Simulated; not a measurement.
Cost and result up the ladder for the cluster C6H11 (17 atoms). The state is a doublet with charge 0. Geometry: PBE0-D4/def2-SVP.

```csv
atom,x (Å),y (Å),z (Å)
C1,-0.1480,-1.1120,-0.7896
C2,0.7864,0.0180,-1.2094
C3,-0.8395,0.1817,1.2672
C4,0.2152,1.1800,0.9367
C5,-1.3200,-0.5815,0.0295
C6,1.3093,0.7933,0.0033
H7,-1.6862,0.6633,1.7828
H8,1.6300,-0.3743,-1.8002
H9,-0.5154,-1.6537,-1.6764
H10,2.0408,0.1463,0.5383
H11,-1.9191,0.0979,-0.6023
H12,0.3369,2.0627,1.5708
H13,-0.4341,-0.5580,1.9940
H14,-1.9893,-1.4044,0.3287
H15,0.4158,-1.8493,-0.1879
H16,0.2351,0.7110,-1.8694
H17,1.8822,1.6789,-0.3161
```

The program on 4 threads of Arm Neoverse V1 on a shared host. Times are rough, and most runs start from the orbitals of an earlier one. PBE0-D4/def2-TZVP serves as the yardstick here, not as an exact answer. Differences are given only for rows in sets of like size (and for xTB, whose basis is part of the method), since another set adds its own error. Binding counts from free atoms at the same level (C triplet, H doublet; other spins of the atoms weren't run), without zero-point energy or a counterpoise term.

Correlated methods freeze 6 core orbitals. The rows differ in basis, and correlated rows in double-zeta sets carry the largest basis error. The structure comes from a short search, and lower isomers may exist.

Correlated methods converge slowly with the basis, most of all in double-zeta sets.

| level | functions | wall time | binding energy per atom (eV) | difference from PBE0-D4/def2-TZVP (eV) |
| --- | --- | --- | --- | --- |
| PBE-D4/def2-SVP | 139 | 2.5 s | 4.37 | – |
| PBE0-D4/def2-SVP | 139 | 4.4 s | 4.33 | – |
| revPBE-D4/def2-TZVP | 252 | 6 s | 4.23 | -0.04 |
| PBE-D4/def2-TZVP (with forces) | 252 | 7 s | 4.32 | 0.04 |
| MP2/def2-TZVP | 252 | 10 s | 4.13 | -0.15 |
| r2SCAN-D4/def2-TZVP | 252 | 11 s | 4.25 | -0.03 |
| PBE0-D4/def2-TZVP | 252 | 11 s | 4.28 | 0.00 |
| B97M-V/def2-TZVP | 252 | 25 s | 4.23 | -0.05 |
| CCSD(T)/def2-SVP | 139 | 1.7 min | 4.09 | – |
